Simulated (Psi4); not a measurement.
**A workflow on CH3BO (Borane carbonyl)**

Wanted: a geometry optimisation (TPSS/def2-SVP), then the harmonic vibrations of CH3BO (Borane carbonyl). 

The results are computed with Psi4 1.11.

### Step 1. Starting point

CH3BO: 6 atoms, total charge 0, spin state singlet. As SMILES, `[BH3-]C#[O+]`. Geometry: a GFN2-xTB relaxation, a rough one for these elements and not checked as a minimum. The run starts from this shape.

Bond lengths: B1–C2 1.473 Å, C2–O3 1.142 Å, B1–H4 1.186 Å, B1–H5 1.187 Å, B1–H6 1.188 Å. Angles: B1–C2–O3 178.8°, C2–B1–H4 107.2°, C2–B1–H5 106.3°, C2–B1–H6 105.3°, H4–B1–H5 112.5°, H4–B1–H6 112.5°, H5–B1–H6 112.4°.

### Step 2. A geometry optimisation at TPSS/def2-SVP (density fitting) (run 1)

Input file calc.inp:

```
memory 1600 mb

molecule mol {
  B     -0.267820     0.395530    -0.192970
  C      0.482140    -0.749160     0.351570
  O      1.081050    -1.621230     0.782350
  H     -1.421210     0.151210    -0.065180
  H      0.052740     0.493160    -1.331590
  H      0.073090     1.330480     0.455820
  units angstrom
  symmetry c1
}

set globals {
  basis def2-SVP
  geom_maxiter 60
}

optimize('tpss')
```

Started as:

```sh
$ psi4 -n 1 calc.inp calc.out
```

calc.out, shortened:

```text
[...]
  Running in c1 symmetry.
[...]
  Nuclear repulsion =   57.083946016465987
[...]
  Multiplicity = 1
[...]
  Nalpha       = 11
  Nbeta        = 11
[...]
   @DF-RKS iter   1:  -139.70156094129732   -3.04293e-01   9.11394e-03 ADIIS/DIIS
[...]
   @DF-RKS iter   1:  -139.89479541947202   -1.00439e-03   5.47546e-05 DIIS
[...]
  @DF-RKS Final Energy:  -139.89480331654966
[...]
    Final optimized geometry and variables:
    Molecular point group: c1
    Full point group: C1
    Geometry (in Angstrom), charge = 0, multiplicity = 1:
    B           -0.729801101269     1.114623216374    -0.530335222455
    C            0.050173319708    -0.077012904330     0.036514794326
    O            0.632876205720    -0.966405467624     0.459878639001
    H           -1.906702974108     0.820225552920    -0.382521129774
    H           -0.386544571667     1.187347625914    -1.701048758842
    H           -0.376141931345     2.071012203186     0.143476491046
    Psi4 run time: 0:00:31.85
[...]
```

Standard output:

```text
Optimizer: Optimization complete!
```

It took 33 s on 1 thread of Intel Xeon 6975P-C (Granite Rapids), shared host; peak memory 0.73 GiB.

Step by step:

```tsv
step	energy from the first frame kept (eV)	largest force (eV/Å)
0	0.0000	1.0187
1	-0.0804	0.4572
2	-0.0851	0.1847
3	-0.0858	0.0359
4	-0.0859	0.0081
5	-0.0859	0.0084
6	-0.0859	0.0025
```

After the run. Bond lengths: B1–C2 1.533 Å, C2–O3 1.144 Å, B1–H4 1.222 Å, B1–H5 1.222 Å, B1–H6 1.222 Å. Angles: B1–C2–O3 180.0°, C2–B1–H4 105.0°, C2–B1–H5 104.9°, C2–B1–H6 104.9°, H4–B1–H5 113.6°, H4–B1–H6 113.6°, H5–B1–H6 113.6°.

### Step 3. The harmonic vibrations at TPSS/def2-SVP (density fitting) (run 2)

Input file calc.dat:

```
memory 1600 MB

molecule {
  0 1
  B     -0.53277238     0.82142237    -0.38799668
  C      0.94116676    -1.43044331     0.68319458
  O      2.04231395    -3.11115250     1.48323659
  H     -2.75679483     0.26509078    -0.10866870
  H      0.11588934     0.95885082    -2.60032551
  H      0.13554628     2.62873565     0.88532346
  units bohr
  symmetry c1
}

set globals {
  basis def2-SVP
  t 298.15
  rotational_symmetry_number 3
}

energy_value, wavefunction = frequency("tpss", return_wfn=True)
print_variables()
```

Started as:

```sh
$ psi4 -n 1 calc.dat calc.out
```

calc.out:

```text
Psi4 1.11 release

         ----------------------------------------------------------
                                   FINDIF
         ----------------------------------------------------------

  Using finite-differences of gradients to determine vibrational frequencies and
  normal modes. Resulting frequencies are only valid at stationary points.
    Generating geometries for use with 3-point formula.
    Displacement size will be 5.00e-03.
    Number of atoms is 6.
    Number of irreps is 1.
    Number of SALCs is 15.
    Translations projected? 1. Rotations projected? 0.
    Index of SALCs per irrep:
      1 :  0  1  2  3  4  5  6  7  8  9  10  11  12  13  14
    Number of SALCs per irrep:
      Irrep 1: 15
    Number of geometries (including reference) is 31.
    Number of displacements per irrep:
      Irrep 1: 30
 31 displacements needed ...

  //>>>>>>>>>>>>>>>>>>>>>>>>>>>>>>>>>>>//
  //    FiniteDifference Computations  //
  //<<<<<<<<<<<<<<<<<<<<<<<<<<<<<<<<<<<//

    -----------------------------------------------------------------------
                               Psi4 1.11 release

    h
    h
    h

    -----------------------------------------------------------------------

    Memory:     1.5 GiB
    Threads:    1
                ecpint, einsums, f̶o̶r̶t̶e̶, gauxc, gcp, g̶d̶m̶a̶, geometric, g̶p̶u̶_̶d̶f̶c̶c̶,
                i̶n̶t̶e̶g̶r̶a̶t̶o̶r̶x̶x̶, i̶p̶i̶, libefp, m̶d̶i̶, m̶p̶2̶d̶, m̶r̶c̶c̶, ooo,
                o̶p̶e̶n̶f̶e̶r̶m̶i̶o̶n̶p̶s̶i̶4̶, pcmsolver, p̶s̶i̶4̶f̶o̶c̶k̶c̶i̶, p̶s̶i̶x̶a̶s̶,
                p̶y̶e̶i̶n̶s̶u̶m̶s̶, r̶e̶s̶p̶, s̶i̶m̶i̶n̶t̶, s̶n̶s̶m̶p̶2̶,
                v̶2̶r̶d̶m̶_̶c̶a̶s̶s̶c̶f̶

gradient() will perform analytic gradient computation.

   => Loading Basis Set <=

    Name: DEF2-SVP
    Role: ORBITAL
    Keyword: BASIS

[... 155 lines left out ...]
                           Total Energy        Delta E     RMS |[F,P]|
[... 279 lines left out ...]
    Empirical Dispersion Energy =           0.0000000000000000
[... 368 lines left out ...]
   @DF-RKS iter  10:  -139.89480375711565   -2.59206e-11   2.88753e-08 DIIS
[... 382 lines left out ...]
   @DF-RKS iter   1:  -139.72164781630346   -3.76334e-01   8.70095e-03 ADIIS/DIIS
[... 228 lines left out ...]
    VV10 Nonlocal Energy =                  0.0000000000000000
[... 358 lines left out ...]
    Final Occupation by Irrep:
[... 376 lines left out ...]
   @DF-RKS iter   5:  -139.89448387740629   -4.88952e-03   4.07737e-04 ADIIS/DIIS
[... 362 lines left out ...]
    Weights Tolerance      =       1.00E-15
[... 248 lines left out ...]
    DFT Exchange-Correlation Energy =     -19.0920636179096483
[... 368 lines left out ...]
   @DF-RKS iter   9:  -139.89480324884948   -5.59490e-09   1.13917e-07 DIIS
[... 345 lines left out ...]
   @DF-RKS iter   1:  -139.72175089140870   -3.76456e-01   8.69911e-03 ADIIS/DIIS
[... 245 lines left out ...]
    VV10 Nonlocal Energy =                  0.0000000000000000
[... 368 lines left out ...]
   @DF-RKS iter  11:  -139.89480388424437   -2.87059e-12   3.10760e-09 DIIS
[... 382 lines left out ...]
   @DF-RKS iter   2:  -139.68146337174119    4.01633e-02   9.04428e-03 ADIIS/DIIS
[... 228 lines left out ...]
    Total Energy =                       -139.8948037323953884
[... 368 lines left out ...]
  Energy and wave function converged.
[... 489 lines left out ...]
  "DFT TOTAL ENERGY"             =>    -139.894804202869
  "DFT VV10 ENERGY"              =>       0.000000000000
  "DFT XC ENERGY"                =>     -19.091746290644
  "ENTHALPY"                     =>    -139.853750257604
  "ENTHALPY CORRECTION"          =>       0.041053945265
  "FINDIF NUMBER"                =>      31.000000000000
  "GIBBS FREE ENERGY"            =>    -139.882237333479
  "GIBBS FREE ENERGY CORRECTION" =>       0.012566869390
  "GRID ELECTRONS ALPHA"         =>      10.999997515487
  "GRID ELECTRONS BETA"          =>      10.999997515487
  "GRID ELECTRONS TOTAL"         =>      21.999995030975
  "NUCLEAR REPULSION ENERGY"     =>      56.019693643687
  "ONE-ELECTRON ENERGY"          =>    -299.005908749746
  "PCM POLARIZATION ENERGY"      =>       0.000000000000
  "PE ENERGY"                    =>       0.000000000000
  "SCF ITERATION ENERGY"         =>    -139.894804202869
  "SCF ITERATIONS"               =>      10.000000000000
  "SCF TOTAL ENERGY"             =>    -139.894804202869
  "THERMAL ENERGY"               =>    -139.854694442152
  "THERMAL ENERGY CORRECTION"    =>       0.040109760717
  "TWO-ELECTRON ENERGY"          =>     122.183157193834
  "ZERO K ENTHALPY"              =>    -139.858736753949
  "ZPVE"                         =>       0.036067448920

  Array Variable Map:
  ----------------------------------------------------------------------------
  "CURRENT DIPOLE"               =>       0.296076928166 ... 0.215190952276 1 by 3
  "CURRENT DIPOLE GRADIENT"      =>      -0.084270617730 ... -0.077362479018 18 by 3
  "CURRENT GRADIENT"             =>      -0.000027823320 ... -0.000008117176 6 by 3
  "CURRENT HESSIAN"              =>       0.324926085766 ... 0.080091475415 18 by 18
  "DFT TOTAL GRADIENT"           =>      -0.000027823320 ... -0.000008117176 6 by 3
  "SCF DIPOLE"                   =>       0.296076928166 ... 0.215190952276 1 by 3
  "SCF TOTAL ENERGIES"           =>    -139.345467629602 ... -139.894804202869 1 by 11
  "SCF TOTAL GRADIENT"           =>      -0.000027823320 ... -0.000008117176 6 by 3
  "TPSS DIPOLE GRADIENT"         =>      -0.084270617730 ... -0.077362479018 18 by 3
  "TPSS TOTAL GRADIENT"          =>      -0.000027823320 ... -0.000008117176 6 by 3
  "TPSS TOTAL HESSIAN"           =>       0.324926085766 ... 0.080091475415 18 by 18

    Psi4 run time: 0:02:53.77

[set-up sections that repeat, and orbital energies of the middle runs, are left out above]
```

The script printed:

```text
Warning: used thermodynamics relations inappropriate for low-frequency modes: ['281.6775' '285.6767']
```

Run time: 2.9 min. Hardware: 1 thread of Intel Xeon 6975P-C (Granite Rapids), shared host; peak memory 0.71 GiB.

### Step 4. Results

```
                                                                       quantity             value
                                  run 1, TPSS/def2-SVP: total energy at the end     -139.89480 Eh
                                            run 1, TPSS/def2-SVP: dipole moment            1.48 D
                                              run 1, TPSS/def2-SVP: HOMO energy          -8.32 eV
                                              run 1, TPSS/def2-SVP: LUMO energy          -2.44 eV
                                            run 1, TPSS/def2-SVP: HOMO–LUMO gap           5.88 eV
                               run 2, TPSS/def2-SVP: lowest harmonic wavenumber          282 cm⁻¹
                              run 2, TPSS/def2-SVP: highest harmonic wavenumber         2522 cm⁻¹
                                        run 2, TPSS/def2-SVP: zero-point energy       94.7 kJ/mol
run 2, TPSS/def2-SVP: ideal-gas entropy at 298.15 K (symmetry number 3 as used)  60.0 cal/(mol K)
```

What this shows: The optimisation (run 1, TPSS/def2-SVP) took 7 steps and changed the energy by -0.086 eV. All 12 modes are real, so the shape is a minimum at this level.
